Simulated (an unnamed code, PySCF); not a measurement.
System: CH$_{2}$NO, charge 0, multiplicity 2. It need not be the lowest isomer of its formula. 
Structure (B3LYP-D3(BJ)/def2-TZVP (unnamed code) minimum search):
```
C
O 1 1.2022
N 1 1.3856 2 125.91
H 3 1.0255 1 111.59 2 -114.89
H 1 1.1150 2 122.69 3 174.84
```
Charge 0, spin multiplicity 2.


Wanted: enthalpy of formation at 298 K (from the atomisation energy, B3LYP-D3(BJ)/def2-TZVP harmonic zero-point and thermal terms from PySCF, and the atoms' enthalpies of formation in the G2/97 table; no spin-orbit terms, and no core term in the frozen-core levels), in kJ/mol. Cores are frozen in the correlated levels unless marked. UHF or UKS for open shells. No spin-orbit coupling. Non-relativistic unless marked X2C. FCI takes restricted orbitals. The coupled-cluster limit lacks core correlation, which all-electron functionals hold. CBS(X,Y): correlation extrapolated as X^-3; Hartree-Fock from the larger set. [CCSD(T)-MP2]/basis is that difference in the basis named.

| level | program | enthalpy of formation at 298 K (kJ/mol) | minus last row |
|---|---|---|---|
| M06-L-D4/def2-TZVPD | PySCF + dftd4 | 65.9 | -12.7 |
| B3LYP-D4/def2-TZVPD | unnamed code + dftd4 | 49.2 | -29.4 |
| PBE0/def2-TZVPD | unnamed code | 52.8 | -25.8 |
| RPA@PBE/cc-pVQZ | unnamed code | 189.6 | 111.0 |
| RI-MP2/aug-cc-pVTZ | unnamed code | 83.3 | 4.7 |
| RI-MP2/aug-cc-pVQZ | unnamed code | 50.8 | -27.8 |
| RI-MP2/CBS(aug-cc-pVTZ,aug-cc-pVQZ) | unnamed code | 29.7 | -48.9 |
| SCS-MP2/6-31G | unnamed code | 485.3 | 406.7 |
| CCSD/6-31G | unnamed code | 516.2 | 437.6 |
| CCSD(T)/STO-3G | unnamed code | 457.1 | 378.5 |
| CCSD(T)/aug-cc-pVTZ | unnamed code | 132.0 | 53.4 |
| CCSD(T)/cc-pwCVTZ | unnamed code | 143.9 | 65.3 |
| X2C-CCSD(T)/cc-pVTZ-DK | unnamed code | 149.1 | 70.5 |
| FCI/STO-3G | unnamed code | 453.9 | 375.3 |
| RI-MP2/CBS(aug-cc-pVTZ,aug-cc-pVQZ)+[CCSD(T)-MP2]/aug-cc-pVTZ | unnamed code | 78.6 | 0.0 |
